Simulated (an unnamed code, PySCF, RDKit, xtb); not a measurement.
# Solving C3H5Cl, step by step, part 2 of 2

Task: start from the formula C3H5Cl, draw up candidate structures, narrow them down in stages, and characterise the one that lies lowest at 400 K.

xtb, the unnamed code and PySCF; isolated molecules. Earlier steps stand in the parts before.

**11. The ranking**

Energies in kcal/mol from c717a; G adds the thermal terms to the CCSD(T)/def2-TZVP energy. The columns left of the relaxed level are at the tight-binding geometries.

| label | SMILES | spin | GFN2-xTB | HF/STO-3G | r2SCAN-D4/def2-SVP | B3LYP/6-31G* | HF/def2-TZVP | MP2/def2-TZVP | CCSD(T)/def2-TZVP | G | share at equilibrium | T1 |
| --- | --- | --- | --- | --- | --- | --- | --- | --- | --- | --- | --- | --- |
| c717a | C=C(C)Cl | singlet | 0.0 | 0.0 | 0.0 | 0.0 | 0.0 | 0.0 | 0.0 | 0.0 | 80.8 % | 0.010 |
| c954a | C/C=C\Cl | singlet | 2.0 | 0.8 | 1.2 | 1.0 | 1.4 | 2.1 | 1.8 | 1.5 | 12.2 % | 0.011 |
| c549a | C/C=C/Cl | singlet | 1.8 | 0.8 | 2.4 | 1.1 | 1.4 | 2.6 | 2.1 | 2.0 | 6.2 % | 0.010 |
| c514a | C=CCCl | singlet | 8.2 | 3.7 | 6.1 | 3.6 | 1.9 | 4.9 | 4.0 | 3.6 | 0.9 % | 0.010 |

Lowest found: c717a, `C=C(C)Cl`, a singlet of point group Cs. Bond lengths: C1–C2 1.331 Å, C2–C3 1.499 Å, C2–Cl4 1.773 Å, C1–H5 1.084 Å, C1–H6 1.086 Å, C3–H7 1.096 Å, C3–H8 1.094 Å, C3–H9 1.096 Å. Some angles: C1–C2–C3 126.8°, C1–C2–Cl4 119.5°, C3–C2–Cl4 113.7°, C2–C1–H5 122.5°, C2–C1–H6 119.6°, C2–C3–H7 110.9°, C2–C3–H8 110.1°, C2–C3–H9 110.9°, H5–C1–H6 117.9°, H7–C3–H8 108.7°.

```xyz
9

C    -0.8615    1.2393    2.3435
C    -0.8031    1.9993    1.2525
C    -0.2102    3.3717    1.1453
Cl   -1.4759    1.3937   -0.2715
H    -1.3086    0.2518    2.3423
H    -0.4497    1.6087    3.2784
H    -0.9630    4.0990    0.8194
H     0.1865    3.6875    2.1152
H     0.6023    3.3908    0.4097
```

**12. Density, orbitals and dipole (PBE0/def2-TZVPD)**

input.yaml reads:

```yaml
crystal:
  periodic: [false, false, false]
  atoms:
    - {symbol: C, position_ang: [-0.861504, 1.239292, 2.343529]}
    - {symbol: C, position_ang: [-0.803132, 1.999277, 1.252523]}
    - {symbol: C, position_ang: [-0.210226, 3.371708, 1.145330]}
    - {symbol: Cl, position_ang: [-1.475937, 1.393690, -0.271455]}
    - {symbol: H, position_ang: [-1.308616, 0.251839, 2.342308]}
    - {symbol: H, position_ang: [-0.449710, 1.608750, 3.278352]}
    - {symbol: H, position_ang: [-0.962951, 4.098958, 0.819417]}
    - {symbol: H, position_ang: [0.186503, 3.687462, 2.115206]}
    - {symbol: H, position_ang: [0.602299, 3.390766, 0.409704]}
basis:
  gaussian:
    orbitals: def2-TZVPD
hamiltonian:
  xc: pbe0
output: {forces: true, orbitals: {seedname: orbitals}}
```

Launch:

```bash
$ dft run input.yaml --threads 2 --pin off --max-ram 4350MiB --events-out events.jsonl --progress --plain --runs-dir runs
```

Output (excerpt; [...] marks lines left out):

```text
Warning: RAYON_NUM_THREADS=2 ignored (pool sized by the plan → 2); use --threads N
Functional definition: PBE0
  name "PBE0"
[...]
1085 factors; their error is unknown
[...]
mean field -15708.26912016 eV, -577.2682427186 hartree, gradient 4.3e-5 eV, S^2 0.000000; 0 other end points of the search recorded, 0 dependent functions left out
[...]
reference -15708.26916330 eV, -577.2682443039 hartree; 20, 20 occupied and 182, 182 virtual orbitals, 1085 factors
Total energy: -15708.26916330 eV, -577.2682443039 hartree
Atom 0 at    -0.861504     1.239292     2.343529 Å, force     0.006438     0.211425    -0.341022 eV/Å
Atom 1 at    -0.803132     1.999277     1.252523 Å, force    -0.089202    -0.128091    -0.119298 eV/Å
Atom 2 at    -0.210226     3.371708     1.145330 Å, force    -0.091205    -0.210474     0.015422 eV/Å
Atom 3 at    -1.475937     1.393690    -0.271455 Å, force     0.262804     0.236942     0.594621 eV/Å
Atom 4 at    -1.308616     0.251839     2.342308 Å, force     0.026319     0.087901    -0.051467 eV/Å
Atom 5 at    -0.449710     1.608750     3.278352 Å, force    -0.020106     0.012281    -0.098057 eV/Å
Atom 6 at    -0.962951     4.098958     0.819417 Å, force     0.057362    -0.109621     0.023534 eV/Å
Atom 7 at     0.186503     3.687462     2.115206 Å, force    -0.051438    -0.062350    -0.088735 eV/Å
Atom 8 at     0.602299     3.390766     0.409704 Å, force    -0.100972    -0.038014     0.065002 eV/Å
Dipole moment:     0.157740     0.192589     0.269815 e Å
```

Run time: 4.8 s. Hardware: 2 threads of Arm Neoverse V2, shared host.

**13. Frequencies after a tight-binding relaxation (GFN2-xTB)**

start.xyz reads:

```xyz
9
c717a
C     -0.861504     1.239292     2.343529
C     -0.803132     1.999277     1.252523
C     -0.210226     3.371708     1.145330
Cl    -1.475937     1.393690    -0.271455
H     -1.308616     0.251839     2.342308
H     -0.449710     1.608750     3.278352
H     -0.962951     4.098958     0.819417
H      0.186503     3.687462     2.115206
H      0.602299     3.390766     0.409704
```

Launch:

```bash
$ xtb start.xyz --gfn 2 --ohess tight
```

Output (excerpt; [...] marks lines left out):

```text
* xtb version 6.7.1
[...]
          :  # basis functions                  27          :
[...]
          :  # electrons                        24          :
[...]
          :  Hamiltonian                  GFN2-xTB          :
[...]
          :  net charge                          0          :
          :  unpaired electrons                  0          :
[...]
   *** convergence criteria satisfied after 13 iterations ***
[...]
   *** GEOMETRY OPTIMIZATION CONVERGED AFTER 6 ITERATIONS ***
[...]
   *** convergence criteria satisfied after 3 iterations ***
[...]
         ::                     SUMMARY                     ::
         :::::::::::::::::::::::::::::::::::::::::::::::::::::
         :: total energy             -13.495882572260 Eh    ::
         :: gradient norm              0.000166083762 Eh/a0 ::
         :: HOMO-LUMO gap              4.866421312804 eV    ::
         ::.................................................::
         :: SCC energy               -13.660156444664 Eh    ::
         :: -> isotropic ES            0.006600406130 Eh    ::
         :: -> anisotropic ES          0.000077595958 Eh    ::
         :: -> anisotropic XC          0.007318254913 Eh    ::
         :: -> dispersion             -0.004544802885 Eh    ::
         :: repulsion energy           0.164273872404 Eh    ::
         :: add. restraining           0.000000000000 Eh    ::
         :: total charge              -0.000000000000 e     ::
         :::::::::::::::::::::::::::::::::::::::::::::::::::::
[...]
        12        2.0000           -0.3979494             -10.8288 (HOMO)
        13                         -0.2191118              -5.9623 (LUMO)
[...]
molecular dipole:
                 x           y           z       tot (Debye)
 q only:        0.366       0.455       0.609
   full:        0.294       0.369       0.486       1.721
molecular quadrupole (traceless):
[...]
          | TOTAL ENERGY              -13.495882572337 Eh   |
          | TOTAL ENTHALPY            -13.420766804043 Eh   |
          | TOTAL FREE ENERGY         -13.454647619249 Eh   |
          | GRADIENT NORM               0.000167168471 Eh/α |
[...]
```

**14. Electronic excitations (TD-PBE0/def2-SVPD)**

An in-house driver calls PySCF's response routines at TD-PBE0/def2-SVPD; it has no typed input.

Output:

```text
coarse grid: 7984 points
cycle   1  E = -576.9040408942  dE =  2.512e-01  |g| = 3.196e-01  |ddm| = 4.474e+00
cycle   2  E = -576.8899073748  dE =  1.413e-02  |g| = 4.109e-01  |ddm| = 9.359e-01
cycle   3  E = -576.9294580916  dE = -3.955e-02  |g| = 8.536e-02  |ddm| = 5.881e-01
cycle   4  E = -576.9314240292  dE = -1.966e-03  |g| = 1.736e-02  |ddm| = 1.778e-01
cycle   5  E = -576.9314956476  dE = -7.162e-05  |g| = 5.287e-03  |ddm| = 4.431e-02
cycle   6  E = -576.9315033644  dE = -7.717e-06  |g| = 8.480e-04  |ddm| = 1.095e-02
final grid: 72232 points
cycle   7  E = -576.9947302822  dE = -1.605e-05  |g| = 5.808e-03  |ddm| = 5.785e-02
cycle   8  E = -576.9947257948  dE =  4.487e-06  |g| = 7.110e-03  |ddm| = 2.445e-02
cycle   9  E = -576.9947392776  dE = -1.348e-05  |g| = 1.170e-03  |ddm| = 1.379e-02
cycle  10  E = -576.9947396081  dE = -3.305e-07  |g| = 1.973e-04  |ddm| = 1.717e-03
cycle  11  E = -576.9947396181  dE = -9.977e-09  |g| = 6.009e-05  |ddm| = 4.314e-04
cycle  12  E = -576.9947396191  dE = -1.004e-09  |g| = 1.548e-05  |ddm| = 1.266e-04
cycle  13  E = -576.9947396191  dE = -5.866e-11  |g| = 3.465e-06  |ddm| = 3.224e-05
converged SCF energy = -576.9947396191

Static polarisability (au): isotropic 52.851, principal 38.911 54.942 64.700

Singlet excitations
state   eV       nm        f      main configurations
  1   6.4294    192.8   0.00002   H->L+1 0.77, H->L+2 0.21
  2   6.7412    183.9   0.27137   H->L 0.93
  3   6.9899    177.4   0.00022   H->L+2 0.76, H->L+1 0.22
  4   7.1335    173.8   0.00017   H-1->L 0.99
  5   7.7886    159.2   0.00610   H-1->L+1 0.76, H-1->L+2 0.22
  6   7.9808    155.4   0.02371   H->L+3 0.98
  7   8.2999    149.4   0.01512   H->L+4 0.93
  8   8.4700    146.4   0.00875   H-2->L 0.43, H-1->L+2 0.38, H-1->L+1 0.11

Triplet excitations (Tamm-Dancoff, eV): 4.1414 5.9416 6.8728
```

The roots found:

| excited state | energy (eV) | strength |
| --- | --- | --- |
| 1 | 6.429 | 0.0000 |
| 2 | 6.741 | 0.2714 |
| 3 | 6.990 | 0.0002 |
| 4 | 7.133 | 0.0002 |
| 5 | 7.789 | 0.0061 |
| 6 | 7.981 | 0.0237 |
| 7 | 8.300 | 0.0151 |
| 8 | 8.470 | 0.0088 |

**15. NMR shieldings (GIAO PBE0/pcSseg-1)**

An in-house driver calls PySCF's response routines at GIAO PBE0/pcSseg-1; it has no typed input.

Output:

```text
coarse grid: 7984 points
cycle   1  E = -577.1230307682  dE =  2.864e-01  |g| = 3.375e-01  |ddm| = 2.614e+00
cycle   2  E = -577.1081286775  dE =  1.490e-02  |g| = 4.322e-01  |ddm| = 5.682e-01
cycle   3  E = -577.1504748788  dE = -4.235e-02  |g| = 8.905e-02  |ddm| = 3.426e-01
cycle   4  E = -577.1525424584  dE = -2.068e-03  |g| = 1.990e-02  |ddm| = 9.505e-02
cycle   5  E = -577.1526324066  dE = -8.995e-05  |g| = 5.272e-03  |ddm| = 2.053e-02
cycle   6  E = -577.1526394616  dE = -7.055e-06  |g| = 1.159e-03  |ddm| = 6.555e-03
final grid: 72232 points
cycle   7  E = -577.1761099245  dE = -1.951e-05  |g| = 6.476e-03  |ddm| = 1.704e-02
cycle   8  E = -577.1761051235  dE =  4.801e-06  |g| = 7.632e-03  |ddm| = 1.212e-02
cycle   9  E = -577.1761201075  dE = -1.498e-05  |g| = 1.316e-03  |ddm| = 7.544e-03
cycle  10  E = -577.1761204634  dE = -3.559e-07  |g| = 3.474e-04  |ddm| = 1.236e-03
cycle  11  E = -577.1761204918  dE = -2.842e-08  |g| = 7.189e-05  |ddm| = 3.202e-04
cycle  12  E = -577.1761204932  dE = -1.340e-09  |g| = 1.789e-05  |ddm| = 9.456e-05
cycle  13  E = -577.1761204932  dE = -7.412e-11  |g| = 4.334e-06  |ddm| = 1.573e-05
converged SCF energy = -577.1761204932

GIAO shielding tensors (ppm)
atom      isotropic    diamagn.    paramagn.     s11        s22        s33       span
  0 C       65.345     253.115    -187.770    -40.831     95.721    141.146    181.977
  1 C       29.010     258.515    -229.505    -80.016     63.725    103.321    183.338
  2 C      156.524     243.550     -87.026    136.978    145.567    187.025     50.047
  3 Cl     664.012    1150.687    -486.675    444.273    550.178    997.586    553.313
  4 H       26.046      31.340      -5.293     22.737     24.109     31.294      8.557
  5 H       26.011      29.246      -3.235     22.907     24.815     30.311      7.404
  6 H       29.304      25.498       3.806     25.638     27.835     34.438      8.800
  7 H       29.473      26.529       2.944     25.422     27.891     35.105      9.683
  8 H       29.304      28.550       0.754     25.638     27.835     34.438      8.800
```

Isotropic shieldings (absolute, not shifts):

| atoms | shielding (ppm) |
| --- | --- |
| C1 | 65.3 |
| C2 | 29.0 |
| C3 | 156.5 |
| Cl4 | 664.0 |
| H5 | 26.05 |
| H6 | 26.01 |
| H7 | 29.30 |
| H8 | 29.47 |
| H9 | 29.30 |

**16. The cation at the same geometry (PBE0/def2-TZVPD)**

input.yaml reads:

```yaml
crystal:
  periodic: [false, false, false]
  atoms:
    - symbol: C
      position_ang: [-0.861504, 1.239292, 2.343529]
    - symbol: C
      position_ang: [-0.803132, 1.999277, 1.252523]
    - symbol: C
      position_ang: [-0.210226, 3.371708, 1.145330]
    - symbol: Cl
      position_ang: [-1.475937, 1.393690, -0.271455]
    - symbol: H
      position_ang: [-1.308616, 0.251839, 2.342308]
    - symbol: H
      position_ang: [-0.449710, 1.608750, 3.278352]
    - symbol: H
      position_ang: [-0.962951, 4.098958, 0.819417]
    - symbol: H
      position_ang: [0.186503, 3.687462, 2.115206]
    - symbol: H
      position_ang: [0.602299, 3.390766, 0.409704]
basis:
  gaussian:
    orbitals: def2-TZVPD
magnetization:
  spin_polarized: true
  initial_magnetization: 1
hamiltonian:
  xc: {name: PBE0}
total_charge: 1
```

Launch:

```bash
$ dft run input.yaml --threads 2 --pin off --max-ram 4350MiB --events-out events.jsonl --progress --plain --runs-dir runs
```

Output:

```text
Warning: RAYON_NUM_THREADS=2 ignored (pool sized by the plan → 2); use --threads N
[... 2 set-up lines as earlier in the session ...]
  parameter a = 0.25
  parameter kappa = 0.804
  parameter beta = 0.06672455060314922
  exchange = (1 - a)*pbe_x(kappa = kappa, mu = beta*pi^2/3) + a*exact_x
  correlation = pbe_c(beta = beta)
1085 factors; their error is unknown
mean field evaluation 1: about -15683.6131 eV, gradient 5.5e1 eV
mean field evaluation 2: about -15665.8602 eV, gradient 7.8e1 eV
mean field evaluation 4: about -15698.3914 eV, gradient 8.6e0 eV
mean field evaluation 8: about -15698.7384 eV, gradient 1.0e-1 eV
mean field evaluation 16: about -15698.7515 eV, gradient 4.2e-3 eV
mean field -15698.75145011 eV, -576.9184747956 hartree, gradient 3.3e-5 eV, S^2 0.756282; 0 other end points of the search recorded, 0 dependent functions left out
reference -15698.75148531 eV, -576.9184760893 hartree; 20, 19 occupied and 182, 183 virtual orbitals, 1085 factors
Total energy: -15698.75148531 eV, -576.9184760893 hartree
```

It took 6 s on 2 threads of Arm Neoverse V2, shared host; peak memory 0.52 GiB.

Difference from the parent: 9.52 eV.

**17. The anion at the same geometry (PBE0/def2-TZVPD)**

input.yaml reads:

```yaml
crystal:
  periodic: [false, false, false]
  atoms:
    - {symbol: C, position_ang: [-0.861504, 1.239292, 2.343529]}
    - {symbol: C, position_ang: [-0.803132, 1.999277, 1.252523]}
    - {symbol: C, position_ang: [-0.210226, 3.371708, 1.145330]}
    - {symbol: Cl, position_ang: [-1.475937, 1.393690, -0.271455]}
    - {symbol: H, position_ang: [-1.308616, 0.251839, 2.342308]}
    - {symbol: H, position_ang: [-0.449710, 1.608750, 3.278352]}
    - {symbol: H, position_ang: [-0.962951, 4.098958, 0.819417]}
    - {symbol: H, position_ang: [0.186503, 3.687462, 2.115206]}
    - {symbol: H, position_ang: [0.602299, 3.390766, 0.409704]}
basis:
  gaussian: {orbitals: def2-TZVPD}
total_charge: -1
magnetization: {spin_polarized: true, initial_magnetization: 1}
hamiltonian: {xc: pbe0}
scf: {lower_state_search: off}
```

Launch:

```bash
$ dft run input.yaml --threads 2 --pin off --max-ram 4350MiB --events-out events.jsonl --progress --plain --runs-dir runs
```

Output (excerpt; [...] marks lines left out):

```text
Warning: RAYON_NUM_THREADS=2 ignored (pool sized by the plan → 2); use --threads N
[... 2 set-up lines as earlier in the session ...]
[...]
1085 factors; their error is unknown
[...]
a density is far from that of the atoms, so the factors are made again for it
1437 factors; integrals over basis functions are off by at most 8.1e-4 eV
mean field -15707.13454688 eV, -577.2265479197 hartree, gradient 5.4e-6 eV, S^2 0.750210; 0 other end points of the search recorded, 0 dependent functions left out
reference -15707.13457938 eV, -577.2265491139 hartree; 21, 20 occupied and 181, 182 virtual orbitals, 1437 factors
Total energy: -15707.13457938 eV, -577.2265491139 hartree
Checks for a lower state left out: stability, starts, cluster_reference, orbital_swaps, neighbouring_geometries, increment
```

It took 13 s on 2 threads of Arm Neoverse V2, shared host; peak memory 0.52 GiB.

Parent less the species with the added electron: -1.13 eV. The extra electron isn't bound at this geometry, so the number measures the basis, not the molecule.

**18. The triplet at the same geometry (PBE0/def2-TZVPD)**

input.yaml reads:

```yaml
crystal:
  periodic: [false, false, false]
  atoms:
    - symbol: C
      position_ang: [-0.861504, 1.239292, 2.343529]
    - symbol: C
      position_ang: [-0.803132, 1.999277, 1.252523]
    - symbol: C
      position_ang: [-0.210226, 3.371708, 1.145330]
    - symbol: Cl
      position_ang: [-1.475937, 1.393690, -0.271455]
    - symbol: H
      position_ang: [-1.308616, 0.251839, 2.342308]
    - symbol: H
      position_ang: [-0.449710, 1.608750, 3.278352]
    - symbol: H
      position_ang: [-0.962951, 4.098958, 0.819417]
    - symbol: H
      position_ang: [0.186503, 3.687462, 2.115206]
    - symbol: H
      position_ang: [0.602299, 3.390766, 0.409704]
basis:
  gaussian: {orbitals: def2-TZVPD}
magnetization: {spin_polarized: true, initial_magnetization: 2}
hamiltonian: {xc: {name: PBE0}}
```

Launch:

```bash
$ dft run input.yaml --threads 2 --pin off --max-ram 4350MiB --events-out events.jsonl --progress --plain --runs-dir runs
```

Output (excerpt; [...] marks lines left out):

```text
Warning: RAYON_NUM_THREADS=2 ignored (pool sized by the plan → 2); use --threads N
[... 7 set-up lines as earlier in the session ...]
1085 factors; their error is unknown
mean field evaluation 1: about -15689.2258 eV, gradient 5.2e1 eV
mean field evaluation 2: about -15653.0695 eV, gradient 9.2e1 eV
mean field evaluation 4: about -15703.7786 eV, gradient 9.0e0 eV
mean field evaluation 8: about -15704.1912 eV, gradient 2.0e-1 eV
mean field evaluation 16: about -15704.2063 eV, gradient 6.7e-4 eV
mean field -15704.20630290 eV, -577.1189369381 hartree, gradient 2.6e-5 eV, S^2 2.009616; 0 other end points of the search recorded, 0 dependent functions left out
reference -15704.20634933 eV, -577.1189386444 hartree; 21, 19 occupied and 181, 183 virtual orbitals, 1085 factors
Total energy: -15704.20634933 eV, -577.1189386444 hartree
```

Wall time 6 s (2 threads of Arm Neoverse V2, shared host); peak memory 0.52 GiB.

It lies 4.06 eV above the singlet.

**19. Stability of the closed-shell solution (PBE0/def2-SVP)**

input.xyz reads:

```xyz
9
C3H5Cl
C     -0.861504     1.239292     2.343529
C     -0.803132     1.999277     1.252523
C     -0.210226     3.371708     1.145330
Cl    -1.475937     1.393690    -0.271455
H     -1.308616     0.251839     2.342308
H     -0.449710     1.608750     3.278352
H     -0.962951     4.098958     0.819417
H      0.186503     3.687462     2.115206
H      0.602299     3.390766     0.409704
```

input.py reads:

```python
from pyscf import gto, dft

mol = gto.M(
    atom='input.xyz',
    basis='def2-svp',
    verbose=3,
    max_memory=3100,
)

calc0 = dft.RKS(mol, xc='pbe0')
calc0 = calc0.density_fit(auxbasis='def2-universal-jkfit')
calc0.grids.level = 3
calc0.max_cycle = 100
calc0.kernel()
if not calc0.converged:
    calc0 = calc0.newton().run(calc0.mo_coeff, calc0.mo_occ)

etot = calc0.e_tot
print('Final energy', etot)
mo_i, mo_e, stable_i, stable_e = calc0.stability(internal=True, external=True, return_status=True)
print('stable: internal', stable_i, 'external', stable_e)
```

Launch:

```bash
$ OMP_NUM_THREADS=2 python input.py
```

Output:

```text
converged SCF energy = -576.98079529449
Final energy -576.9807952944901
<class 'pyscf.df.df_jk.DFRKS'> wavefunction is stable in the internal stability analysis
<class 'pyscf.df.df_jk.DFRKS'> wavefunction is stable in the real -> complex stability analysis
<class 'pyscf.df.df_jk.DFRKS'> wavefunction is stable in the RHF/RKS -> UHF/UKS stability analysis
stable: internal True external True
```

**20. Summary of results**

What follows sums up all 2 parts.

| quantity | value |
| --- | --- |
| lowest structure found | C=C(C)Cl, singlet, Cs |
| next finalist | C/C=C\Cl, singlet, 1.5 kcal/mol higher in G |
| share at equilibrium, among the finalists | 80.8 % |
| funnel | 18 starts, 17 minima at GFN2-xTB, 9 screening runs, 6 relaxed, 4 ranked |
| harmonic wavenumbers, lowest and highest (B3LYP/6-31G*) | 210 and 3271 cm⁻¹ |
| rotational constants, same geometry | 0.3075, 0.1617, 0.1081 cm⁻¹ |
| dipole moment (PBE0/def2-TZVPD) | 1.76 D |
| HOMO energy (PBE0/def2-TZVPD) | -7.37 eV |
| LUMO energy (PBE0/def2-TZVPD) | -0.21 eV |
| HOMO–LUMO gap (PBE0/def2-TZVPD) | 7.16 eV |
| lowest excitation (TD-PBE0/def2-SVPD) | 6.43 eV (f = 0.000) |
| strongest of the states computed, same level | 6.74 eV (f = 0.271) |
| lowest triplet excitation, same level, Tamm-Dancoff | 4.14 eV |
| vertical ionisation energy | 9.52 eV |
| vertical electron affinity | -1.13 eV (unbound: the value depends on the basis) |
| vertical triplet less singlet | +4.06 eV |

In words: The search ends on `C=C(C)Cl`. Its margin of 1.5 kcal/mol is inside the likely error of CCSD(T)/def2-TZVP with harmonic terms (about 2 kcal/mol), so the order of the first two is not settled. GFN2-xTB, r2SCAN-D4/def2-SVP, B3LYP/6-31G*, HF/def2-TZVP and MP2/def2-TZVP already put its bonding pattern lowest among the structures in one piece; HF/STO-3G favours the singlet ClC1CC1 (c081a, not a finalist). The search is not exhaustive (a finite list of starts, one conformer a finalist), so a lower isomer can't be ruled out. Patterns outside the rules of the enumeration were met only by chance. The lowest isomer need not be the one that is made and kept in a bottle, which depends on barriers.
